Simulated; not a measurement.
# C2H7B (SMILES BCC): B3LYP/6-31G(d) (spherical functions)

What is the vertical singlet–triplet gap of C2H7B at B3LYP/6-31G* (spherical functions)? 

The calculation is run with an electronic-structure code.

47 further runs of the same task are left out: 47 set aside as unsound or not needed. Runs told in other sessions of the task aren't counted.

### Step 1. The system as given

C2H7B: 10 atoms, total charge 0, spin state singlet. As SMILES, `BCC`. The coordinates come from a PBE0-D4/def2-TZVP relaxation.

Bond lengths: B1–C2 1.551 Å, C2–C3 1.522 Å, B1–H4 1.200 Å, B1–H5 1.199 Å, C2–H6 1.102 Å, C2–H7 1.102 Å, C3–H8 1.093 Å, C3–H9 1.093 Å, C3–H10 1.093 Å. Some angles: B1–C2–C3 118.3°, B1–C2–H6 106.6°, B1–C2–H7 106.4°, C3–C2–H6 111.1°, C3–C2–H7 111.1°, C2–B1–H4 122.2°, C2–B1–H5 119.5°, C2–C3–H8 112.2°, C2–C3–H9 111.1°, C2–C3–H10 111.1°.

### Step 2. The energy at B3LYP/6-31G(d) (spherical functions)

input.yaml reads:

```yaml
crystal:
  periodic: [false, false, false]
  atoms:
    - {symbol: B, position_ang: [-0.923200, 0.854800, -0.729500]}
    - {symbol: C, position_ang: [0.421700, 0.293700, -0.199000]}
    - {symbol: C, position_ang: [0.384700, -0.913600, 0.727600]}
    - {symbol: H, position_ang: [-1.979600, 0.366600, -0.436300]}
    - {symbol: H, position_ang: [-0.919600, 1.807100, -1.458300]}
    - {symbol: H, position_ang: [0.950700, 1.138100, 0.271400]}
    - {symbol: H, position_ang: [1.046800, 0.094100, -1.084500]}
    - {symbol: H, position_ang: [1.384300, -1.226700, 1.039300]}
    - {symbol: H, position_ang: [-0.190300, -0.697600, 1.631400]}
    - {symbol: H, position_ang: [-0.092300, -1.767800, 0.240900]}
basis:
  gaussian: {orbitals: 6-31G_st_-spherical.json}
output: {orbitals: {seedname: orbitals}}
accuracy: high
hamiltonian: {xc: {name: B3LYP}}
```

The basis set 6-31G* is read from a file made from the Basis Set Exchange's data (not shown).

On the command line:

```
dft run input.yaml --threads 1 --pin off --max-ram 2610MiB --events-out events.jsonl --progress --plain --runs-dir runs
```

Output:

```text
Warning: RAYON_NUM_THREADS=1 ignored (pool sized by the plan → 1); use --threads N
Functional definition: B3LYP
  name "B3LYP"
  parameter a0 = 0.2
  parameter ax = 0.72
  parameter ac = 0.81
  exchange = (1 - a0 - ax)*slater_x + ax*b88_x + a0*exact_x
  correlation = (1 - ac)*vwn_rpa_c + ac*lyp_c
1434 factors; integrals over basis functions are off by at most 2.7e-9 eV
mean field evaluation 1: about -2859.0189 eV, gradient 4.5e1 eV
mean field evaluation 2: about -2857.0805 eV, gradient 5.2e1 eV
mean field evaluation 4: about -2864.1572 eV, gradient 7.6e-1 eV
mean field evaluation 8: about -2864.1514 eV, gradient 1.9e-2 eV
mean field evaluation 16: about -2864.1514 eV, gradient 6.1e-8 eV
mean field -2864.15142519 eV, -105.2556234843 hartree, gradient 6.1e-8 eV, S^2 0.000000; 0 other end points of the search recorded, 0 dependent functions left out
reference -2864.15145968 eV, -105.2556247516 hartree; 12, 12 occupied and 44, 44 virtual orbitals, 1434 factors
Total energy: -2864.15145968 eV, -105.2556247516 hartree
```

It took 3.6 s on 1 thread of Arm Neoverse V1, shared host; peak memory 0.16 GiB.

### Step 3. The triplet

run.yaml reads:

```yaml
basis:
  gaussian: {orbitals: 6-31G_st_-spherical.json}
crystal:
  periodic: [false, false, false]
  atoms:
    - symbol: B
      position_ang: [-0.923200, 0.854800, -0.729500]
    - symbol: C
      position_ang: [0.421700, 0.293700, -0.199000]
    - symbol: C
      position_ang: [0.384700, -0.913600, 0.727600]
    - symbol: H
      position_ang: [-1.979600, 0.366600, -0.436300]
    - symbol: H
      position_ang: [-0.919600, 1.807100, -1.458300]
    - symbol: H
      position_ang: [0.950700, 1.138100, 0.271400]
    - symbol: H
      position_ang: [1.046800, 0.094100, -1.084500]
    - symbol: H
      position_ang: [1.384300, -1.226700, 1.039300]
    - symbol: H
      position_ang: [-0.190300, -0.697600, 1.631400]
    - symbol: H
      position_ang: [-0.092300, -1.767800, 0.240900]
accuracy: high
magnetization: {spin_polarized: true, initial_magnetization: 2}
output: {orbitals: {seedname: orbitals}}
hamiltonian: {xc: {name: B3LYP}}
```

The basis set 6-31G* is read from a file made from the Basis Set Exchange's data (not shown).

On the command line:

```
dft run run.yaml --threads 1 --pin off --max-ram 2610MiB --events-out events.jsonl --progress --plain --runs-dir runs
```

Output, cut to the lines that bear on the results:

```text
Warning: RAYON_NUM_THREADS=1 ignored (pool sized by the plan → 1); use --threads N
[... 7 set-up lines as earlier in the session ...]
1434 factors; integrals over basis functions are off by at most 2.8e-9 eV
mean field evaluation 1: about -2853.0607 eV, gradient 3.3e1 eV
mean field evaluation 2: about -2845.2931 eV, gradient 4.8e1 eV
mean field evaluation 4: about -2858.5119 eV, gradient 2.9e0 eV
mean field evaluation 8: about -2858.7663 eV, gradient 7.6e-1 eV
mean field evaluation 16: about -2858.8012 eV, gradient 5.1e-2 eV
mean field evaluation 32: about -2858.8013 eV, gradient 5.8e-7 eV
mean field -2858.80132798 eV, -105.0590110380 hartree, gradient 9.5e-8 eV, S^2 2.003773; 3 other end points of the search recorded, 0 dependent functions left out
reference -2858.80136244 eV, -105.0590123047 hartree; 13, 11 occupied and 43, 45 virtual orbitals, 1434 factors
Total energy: -2858.80136244 eV, -105.0590123047 hartree
```

Run time: 17 s. Hardware: 1 thread of Arm Neoverse V1, shared host; peak memory 0.22 GiB.

### Step 4. What came out

At B3LYP/6-31G* (spherical functions):

| quantity | value |
| --- | --- |
| singlet: total energy | -105.25562 Eh |
| singlet: HOMO energy | -8.40 eV |
| singlet: LUMO energy | -1.06 eV |
| singlet: HOMO–LUMO gap | 7.34 eV |
| triplet: total energy | -105.05901 Eh |
| triplet: HOMO energy (highest over α and β) | -3.23 eV |
| triplet: ⟨S²⟩ | 2.004 |
| vertical energy of the triplet above the singlet | 5.350 eV |

In words: At this shape the triplet lies 5.35 eV (123 kcal/mol) above the singlet.
